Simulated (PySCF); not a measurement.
One of the candidates below gave these computed data.

All candidates are C4H5FO.

| technique | computed result |
| --- | --- |
| 13C NMR | chemical shifts (computed TMS as zero) by class: 190.1 (1 C), 165.3 (1 C), 125.7 (1 C), 13.4 (1 C) ppm [GIAO PBE0/pcSseg-1] |
| 1H NMR | chemical shifts (computed TMS as zero) by class: 9.65 (1 H), 6.49 (1 H), 2.09 (3 H) ppm [GIAO PBE0/pcSseg-1] |
| Rotational structure | rotational constants A, B, C: 6.315, 2.542, 1.833 GHz [GFN2-xTB] |
| Dipole | 2.28 D [PBE0/pcSseg-1] |
| NMR, other nuclei | isotropic shieldings of nuclei other than C and H, by class: -327 (1 O), 315 (1 F) ppm [GIAO PBE0/pcSseg-1] |
| Couplings | largest of the computed one-bond spin–spin couplings (means over like bonds): 19F–13C -319.8, 13C–1H +180.7, 13C–1H +169.1, 13C–1H +135.3 (×3), 13C–13C +90.4, 13C–13C +73.8, 13C–13C +43.9, 17O–13C +32.7 Hz [B3LYP/pcJ-1, spin–dipole term left out for some pairs] |

Gas-phase values; electronic properties from PySCF, density fitting. Levels stand in brackets. Isolated species at its GFN2-xTB geometry (one conformer only). NMR values are class means; diastereotopic atoms form classes of their own.

Question: Which candidate is it?
A. `C/C=C(\F)C=O`
B. `C/C=C/C(=O)F`
C. `C=C(C=O)CF`
D. `CC(=O)/C=C\F`
E. `F[C@@H]1C=COC1`

Answer: A. It is `C/C=C(\F)C=O`. Numbering: `[CH3:1]/[CH:2]=[C:3](\[F:4])[CH:5]=[O:6]`. Its formula, C4H5FO, gives 2 degrees of unsaturation: 0 rings and 2 π bonds in the structure found. 4 carbons fall into 4 classes; from least to most shielded: aldehyde carbon [C5] (190.1 ppm), vinylic C–F carbon [C3] (165.3 ppm), alkene CH carbon [C2] (125.7 ppm), allylic carbon [C1] (13.4 ppm). Hydrogen classes from least to most shielded: 1 H on an aldehyde carbon, C5 (9.65 ppm), 1 H on an alkene CH carbon, C2 (6.49 ppm), 3 H on an allylic carbon, C1 (2.09 ppm, a mean of values up to 0.7 ppm apart in this geometry). The other shieldings belong to: -327 ppm, aldehyde oxygen [O6]; 315 ppm, vinyl fluorine [F4]. The couplings run between: -319.8 Hz, vinyl fluorine [F4] and vinylic C–F carbon [C3]; +180.7 Hz, aldehyde carbon [C5] and its hydrogen; +169.1 Hz, alkene CH carbon [C2] and its hydrogen; +135.3 Hz, allylic carbon [C1] and its hydrogen (with 2 like pairs); +90.4 Hz, alkene CH carbon [C2] and vinylic C–F carbon [C3]; +73.8 Hz, vinylic C–F carbon [C3] and aldehyde carbon [C5]; +43.9 Hz, allylic carbon [C1] and alkene CH carbon [C2]; +32.7 Hz, aldehyde oxygen [O6] and aldehyde carbon [C5]. The optimised geometry has point group Cs and is an asymmetric top.

The others, at the same levels:
- `F[C@@H]1C=COC1` fails: its computed 13C shifts are 161.2 (1 C), 105.0 (1 C), 99.5 (1 C), 78.5 (1 C) ppm, 1H shifts are 6.68 (1 H), 6.24 (1 H), 5.47 (1 H), 4.61 (1 H), 4.54 (1 H) ppm and rotational constant A is 7.142 GHz (against 6.315 GHz).
- `C/C=C/C(=O)F` fails: its computed 13C shifts are 166.3 (1 C), 165.6 (1 C), 124.2 (1 C), 23.1 (1 C) ppm, 1H shifts are 7.71 (1 H), 5.98 (1 H), 2.20 (3 H) ppm and rotational constant A is 9.880 GHz (against 6.315 GHz).
- `CC(=O)/C=C\F` fails: its computed 13C shifts are 198.0 (1 C), 168.0 (1 C), 120.8 (1 C), 34.9 (1 C) ppm, 1H shifts are 7.31 (1 H), 5.45 (1 H), 2.49 (3 H) ppm and rotational constant A is 7.392 GHz (against 6.315 GHz).
- `C=C(C=O)CF` fails: its computed 13C shifts are 196.8 (1 C), 155.1 (1 C), 139.2 (1 C), 85.3 (1 C) ppm and 1H shifts are 9.79 (1 H), 6.90 (1 H), 6.38 (1 H), 5.55 (2 H) ppm.

Each candidate is one conformer, not necessarily the lowest. Dipoles, sizes and rotational constants follow the conformer. The torsions of the flexible species, by atom-mapped SMILES:
- `[CH3:1]/[CH:2]=[C:3](\[F:4])[CH:5]=[O:6]`: C2–C3–C5–O6 0°
- `[CH3:1]/[CH:2]=[CH:3]/[C:4](=[O:5])[F:6]`: C2–C3–C4–O5 -1°
- `[CH3:1][C:2](=[O:3])/[CH:4]=[CH:5]\[F:6]`: C1–C2–C4–C5 0°
- `[CH2:1]=[C:2]([CH:3]=[O:4])[CH2:5][F:6]`: C1–C2–C3–O4 180°, C1–C2–C5–F6 0°

One-bond C–F couplings are unscaled; at this level they come out some 30 % too large in size.

Run times: 8 timed runs behind this (inputs of 11 atoms) needed 8.5 to 39 s of wall time each (median 14 s), on one thread of Arm Neoverse V2 (where recorded). For example: PBE0/pcSseg-1 NMR shielding (5 runs), 8.5 to 17 s each; B3LYP/pcJ-1 indirect spin-spin coupling, 22 s. This isn't a like-for-like benchmark. Some hosts were shared, so the times are rough.
